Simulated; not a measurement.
Cartesian coordinates in Å:
```
C -0.0319 -0.5821 -1.2077
C 0.1424 -0.0781 0.1775
O 1.0429 -0.7828 0.8867
C -0.5274 0.9671 0.6646
Cl -0.2723 1.4985 2.2896
H -0.3589 -1.6249 -1.1883
H 0.9209 -0.5452 -1.7423
H -0.7668 0.0107 -1.7503
H 1.1000 -0.3961 1.7720
H -1.2490 1.5329 0.0983
```

Charge 0, multiplicity 1.

(1) List the ωB97M-V/def2-TZVPP orbital energies in eV. (Best estimate.)

Results:

(1) Computed: Occupied: -2772.26, -527.07, -283.56, -282.50, -281.68, -262.61, -200.14, -199.94, -199.93, -32.82, -27.07, -24.70, -21.94, -19.42, -17.23, -15.91, -15.31, -14.03, -13.58, -13.29, -13.09, -12.30, -11.45, -8.73. Lowest empty: 2.68, 2.75, 3.21, 3.78, 3.99, 4.97, 5.08, 5.68.

Wall time of a run on this molecule: wB97M-V/def2-TZVPP single point, 6 s. It ran on 4 threads of Intel Xeon 6975P-C. Shared host; development build.
